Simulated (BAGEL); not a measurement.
# C2H2ClF (fluorochloroethylene): HF/STO-3G (density fitting with qzvpp-jkfit)

Aim: the vertical electron affinity of C2H2ClF (fluorochloroethylene) at HF/STO-3G (density fitting with qzvpp-jkfit), from 2 runs. 

The results are computed with BAGEL 1.2.2.

## 1. Starting point

C2H2ClF has 6 atoms, charge 0, and is taken as a singlet. As SMILES, `C=C(F)Cl`. The coordinates come from a PBE0-D4/def2-TZVP relaxation.

Bond lengths: C1–C2 1.318 Å, C2–F3 1.324 Å, C2–Cl4 1.709 Å, C1–H5 1.081 Å, C1–H6 1.079 Å. Angles: C1–C2–F3 122.7°, C1–C2–Cl4 125.5°, F3–C2–Cl4 111.8°, C2–C1–H5 119.5°, C2–C1–H6 120.5°, H5–C1–H6 120.1°.

## 2. The energy at HF/STO-3G (density fitting with qzvpp-jkfit)

The input, calc.json:

```json
{ "bagel": [

{
  "title": "molecule",
  "basis": "sto-3g",
  "df_basis": "qzvpp-jkfit",
  "angstrom": true,
  "geometry": [
    { "atom": "C", "xyz": [   -0.311700,    0.672400,    0.122900 ] },
    { "atom": "C", "xyz": [    0.305000,   -0.469200,   -0.106800 ] },
    { "atom": "F", "xyz": [    1.613300,   -0.550900,   -0.295000 ] },
    { "atom": "Cl", "xyz": [   -0.446400,   -2.001200,   -0.200600 ] },
    { "atom": "H", "xyz": [    0.261700,    1.588400,    0.162100 ] },
    { "atom": "H", "xyz": [   -1.379800,    0.696600,    0.271100 ] }
  ]
},
{ "title": "hf" },
{ "title": "print", "file": "orbitals.molden", "orbitals": true }

]}
```

Command:

```sh
BAGEL_NUM_THREADS=1 BAGEL calc.json > calc.out
```

Log:

```text
* using 1 threads per process

  ===============================================================
  ===============================================================

  *** Geometry ***

  { "atom" : "C", "xyz" : [     -0.589028,      1.270652,      0.232247 ] },
  { "atom" : "C", "xyz" : [      0.576366,     -0.886659,     -0.201823 ] },
  { "atom" : "F", "xyz" : [      3.048695,     -1.041050,     -0.557469 ] },
  { "atom" : "Cl", "xyz" : [     -0.843574,     -3.781720,     -0.379079 ] },
  { "atom" : "H", "xyz" : [      0.494541,      3.001641,      0.306325 ] },
  { "atom" : "H", "xyz" : [     -2.607444,      1.316383,      0.512305 ] },

  Number of auxiliary basis functions:      391

  Since a DF basis is specified, we compute 2- and 3-index integrals:
    o Being stored without compression. Storage requirement is 0.002 GB

  Number of basis functions:       26
  Number of electrons      :       40

    * METHOD: MOLECULE                             0.10

  *** RHF ***

  === Nuclear Repulsion ===
   150.1500934065

      * DIIS with orbital gradients will be used.

  === RHF iteration (sto-3g) ===
      0       -628.42986448          0.02185429           0.01
      1       -628.51842972          0.00900337           0.01
      2       -628.53259558          0.00143237           0.01
      3       -628.53343838          0.00052658           0.01
      4       -628.53354449          0.00012160           0.01
      5       -628.53355290          0.00002207           0.01
      6       -628.53355318          0.00000599           0.01
      7       -628.53355319          0.00000102           0.01
      8       -628.53355319          0.00000029           0.01
      9       -628.53355319          0.00000011           0.01
     10       -628.53355319          0.00000003           0.01
     11       -628.53355319          0.00000001           0.01
    * SCF iteration converged.

    * Permanent dipole moment:
           (    0.037839,    -0.649083,    -0.088135) a.u.

    * METHOD: HF                                   0.19

    * METHOD: PRINT                                0.00

  ===============================================================
```

Run time: 0.42 s. Hardware: 1 thread of Arm Neoverse V1, shared host; peak memory 0.081 GiB.

## 3. The doublet anion

The input, job.json:

```json
{ "bagel": [

{
  "title": "molecule",
  "basis": "sto-3g",
  "df_basis": "qzvpp-jkfit",
  "angstrom": true,
  "geometry": [
    { "atom": "C", "xyz": [   -0.311700,    0.672400,    0.122900 ] },
    { "atom": "C", "xyz": [    0.305000,   -0.469200,   -0.106800 ] },
    { "atom": "F", "xyz": [    1.613300,   -0.550900,   -0.295000 ] },
    { "atom": "Cl", "xyz": [   -0.446400,   -2.001200,   -0.200600 ] },
    { "atom": "H", "xyz": [    0.261700,    1.588400,    0.162100 ] },
    { "atom": "H", "xyz": [   -1.379800,    0.696600,    0.271100 ] }
  ]
},
{
  "title": "uhf",
  "charge": -1,
  "nopen": 1
},
{
  "title": "print",
  "file": "orbitals.molden",
  "orbitals": true
}

]}
```

Command:

```sh
BAGEL_NUM_THREADS=1 BAGEL job.json > job.out
```

Log:

```text
* using 1 threads per process

  ===============================================================
  ===============================================================

  *** Geometry ***

  { "atom" : "C", "xyz" : [     -0.589028,      1.270652,      0.232247 ] },
  { "atom" : "C", "xyz" : [      0.576366,     -0.886659,     -0.201823 ] },
  { "atom" : "F", "xyz" : [      3.048695,     -1.041050,     -0.557469 ] },
  { "atom" : "Cl", "xyz" : [     -0.843574,     -3.781720,     -0.379079 ] },
  { "atom" : "H", "xyz" : [      0.494541,      3.001641,      0.306325 ] },
  { "atom" : "H", "xyz" : [     -2.607444,      1.316383,      0.512305 ] },

  Number of auxiliary basis functions:      391

  Since a DF basis is specified, we compute 2- and 3-index integrals:
    o Being stored without compression. Storage requirement is 0.002 GB

  Number of basis functions:       26
  Number of electrons      :       40

    * METHOD: MOLECULE                             0.10

  *** Open-shell HF ***

  === Nuclear Repulsion ===
   150.1500934065

      * DIIS with orbital gradients will be used.

  === UHF iteration (sto-3g) ===
      0       -628.24288450          0.02642862           0.02
      1       -628.28912885          0.00610671           0.02
      2       -628.29225761          0.00172474           0.02
      3       -628.29273835          0.00074323           0.02
      4       -628.29291754          0.00029973           0.02
      5       -628.29297379          0.00010423           0.02
      6       -628.29297894          0.00001122           0.02
      7       -628.29297912          0.00000241           0.02
      8       -628.29297921          0.00000078           0.02
      9       -628.29297923          0.00000030           0.02
     10       -628.29297924          0.00000011           0.02
     11       -628.29297924          0.00000005           0.02
     12       -628.29297924          0.00000002           0.02
     13       -628.29297924          0.00000001           0.02
     14       -628.29297924          0.00000001           0.02
    * SCF iteration converged.

    * S^2 (UHF) is 0.7568

    * Permanent dipole moment:
           (   -0.300476,     0.749855,     0.136713) a.u.

    * METHOD: UHF                                  0.39

    * METHOD: PRINT                                0.00

  ===============================================================
```

Run time: 0.62 s. Hardware: 1 thread of Arm Neoverse V1, shared host; peak memory 0.081 GiB.

## 4. Summary of results

Level: HF/STO-3G (density fitting with qzvpp-jkfit).

| quantity | value |
| --- | --- |
| singlet C2H2ClF: total energy | -628.53355 Eh |
| singlet C2H2ClF: dipole moment | 1.67 D |
| singlet C2H2ClF: HOMO energy | -8.73 eV |
| singlet C2H2ClF: LUMO energy | 7.73 eV |
| singlet C2H2ClF: HOMO–LUMO gap | 16.46 eV |
| doublet anion: total energy | -628.29298 Eh |
| doublet anion: ⟨S²⟩ | 0.757 |
| vertical electron affinity (to the doublet anion) | -6.546 eV |

**Reading.** The anion lies 6.55 eV (632 kJ/mol) above the neutral: the electron isn't bound at this level, and such a value depends on the basis. Without diffuse functions anions come out too high. Hartree–Fock misses the correlation that binds many anions. In a minimal basis such a difference can be off by several eV, whatever the method.
